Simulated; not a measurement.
A run for the program: R-wB97M-V/def2-TZVPPD on CF4 (SMILES FC(F)(F)F). Files ending in .json are basis or fitting sets from the Basis Set Exchange.

Input:
```yaml
crystal:
  periodic: [false, false, false]
  atoms:
    - {symbol: F, position_ang: [-0.70530000, 1.00706946, 0.34583593]}
    - {symbol: C, position_ang: [-0.00977418, -0.00812218, -0.14827193]}
    - {symbol: F, position_ang: [-0.01404889, 0.05740400, -1.47300573]}
    - {symbol: F, position_ang: [1.23901705, 0.05469303, 0.29271550]}
    - {symbol: F, position_ang: [-0.55898065, -1.15088893, 0.23904282]}
basis:
  gaussian:
    orbitals: def2-TZVPPD.json
hamiltonian:
  xc: {name: wB97M-V}
scf: {lower_state_search: off}
```

Program output:

```
WARN dft: RAYON_NUM_THREADS=1 ignored (pool sized by the plan → 1); use --threads N
Functional definition: wB97M-V
these checks for a lower state are left out or cut short: stability, starts, cluster_reference, orbital_swaps, neighbouring_geometries, increment
integrals: 0.13 GiB planned
962 factors; their error is unknown
integrals: 0.17 GiB planned
255 factors; integrals over basis functions are off by at most 1.4e-5 eV
mean field: 1.16 GiB planned
mean field evaluation 1: about -11903.6353 eV, gradient 5.2e1 eV
mean field evaluation 2: about -11903.3556 eV, gradient 5.9e1 eV
mean field evaluation 4: about -11907.5518 eV, gradient 4.4e-1 eV
mean field evaluation 8: about -11907.5702 eV, gradient 5.5e-3 eV
mean field -11907.57024164 eV, -437.5951351392 hartree, gradient 3.1e-6 eV, S^2 0.000000; 0 other end points of the search recorded, 0 dependent functions left out
reference -11907.57030492 eV, -437.5951374648 hartree; 21, 21 occupied and 176, 176 virtual orbitals, 962 factors
Total energy: -11907.57030492 eV, -437.5951374648 hartree
Checks for a lower state left out: stability, starts, cluster_reference, orbital_swaps, neighbouring_geometries, increment
```

Self-consistency was reached.

Cost: roughly 3 core-seconds.
